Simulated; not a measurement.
Input file:

```yaml
crystal:
  periodic: [false, false, false]
  atoms:
    - {symbol: Si, position_ang: [-0.059431, -0.075543, 1.186169]}
    - {symbol: P, position_ang: [0.000062, 0.082118, -1.092438]}
    - {symbol: H, position_ang: [1.042869, 0.742228, 1.863440]}
    - {symbol: H, position_ang: [0.611225, -1.160729, -1.344782]}
basis:
  gaussian: {orbitals: cc-pVDZ}
magnetization: {spin_polarized: false, initial_magnetization: 3}
hamiltonian: {xc: {name: r2SCAN}}
correlation: {method: ccsd_t, electrons: valence}
scf: {lower_state_search: light}
output: {forces: true}
```

```sh
$ dft run in.yaml --threads 1 --pin off --events-out ev --progress --plain --max-ram 2393MiB
```

The program prints:

```
466 factors; integrals over basis functions are off by at most 1.0e-3 eV
mean field evaluation 1: about -17193.4268 eV, gradient 7.6e0 eV
mean field evaluation 2: about -17193.4246 eV, gradient 7.6e0 eV
mean field evaluation 4: about -17193.7740 eV, gradient 1.7e0 eV
mean field evaluation 8: about -17193.7927 eV, gradient 8.0e-2 eV
mean field evaluation 16: about -17193.7927 eV, gradient 3.1e-5 eV
mean field -17193.79272762 eV, -631.8602283689 hartree, gradient 8.8e-6 eV, S^2 3.750000; 0 other end points of the search recorded, 0 dependent functions left out
10 core orbitals not correlated: weight in the atoms' cores, before any rotation towards them, 1.000 or more for the frozen orbitals, at most 0.000 for the correlated occupied ones
reference -17162.95310920 eV, -630.7268932957 hartree; 7, 4 occupied and 29, 32 virtual orbitals, 466 factors
second order -4.76124602 eV of doubles, -0.26825371 eV of singles
cycle   1  -5.62037762 eV  change   -5.9e-1 eV  update   6.3e-2
cycle   2  -5.81792080 eV  change   -2.0e-1 eV  update   2.1e-2
cycle   3  -5.85284750 eV  change   -3.5e-2 eV  update   8.5e-3
cycle   4  -5.85480619 eV  change   -2.0e-3 eV  update   3.5e-3
cycle   5  -5.85508501 eV  change   -2.8e-4 eV  update   1.6e-3
cycle   6  -5.85493520 eV  change    1.5e-4 eV  update   7.0e-4
cycle   7  -5.85505915 eV  change   -1.2e-4 eV  update   3.4e-4
cycle   8  -5.85508914 eV  change   -3.0e-5 eV  update   1.3e-4
cycle   9  -5.85505387 eV  change    3.5e-5 eV  update   5.1e-5
cycle  10  -5.85505558 eV  change   -1.7e-6 eV  update   2.1e-5
cycle  11  -5.85505624 eV  change   -6.5e-7 eV  update   9.5e-6
cycle  12  -5.85505631 eV  change   -7.5e-8 eV  update   4.8e-6
cycle  13  -5.85505440 eV  change    1.9e-6 eV  update   2.6e-6
cycle  14  -5.85505345 eV  change    9.5e-7 eV  update   1.5e-6
cycle  15  -5.85505364 eV  change   -2.0e-7 eV  update   8.2e-7
perturbative correction -0.18307754 eV, -0.0067279754 hartree
the calculation of the forces begins
mean field evaluation 32: about -17193.7961 eV, gradient 3.2e-2 eV
Total energy: -17168.99124038 eV, -630.9487905238 hartree
Atom 0 at    -0.059431    -0.075543     1.186169 Å, force     0.295579     0.178637     0.580188 eV/Å
Atom 1 at     0.000062     0.082118    -1.092438 Å, force    -0.324437     0.623929    -0.396448 eV/Å
Atom 2 at     1.042869     0.742228     1.863440 Å, force    -0.266302    -0.204108    -0.095717 eV/Å
Atom 3 at     0.611225    -1.160729    -1.344782 Å, force     0.295160    -0.598459    -0.088023 eV/Å
Dipole moment:     0.005666    -0.128777    -0.054191 e Å
```

Forces (eV/Å):
```
Si   0.296  0.179  0.580
P   -0.324  0.624 -0.396
H   -0.266 -0.204 -0.096
H    0.295 -0.598 -0.088
```

Ran on 1 thread of Arm Neoverse V1, shared host: 11 s wall, 0.16 GiB peak host memory.
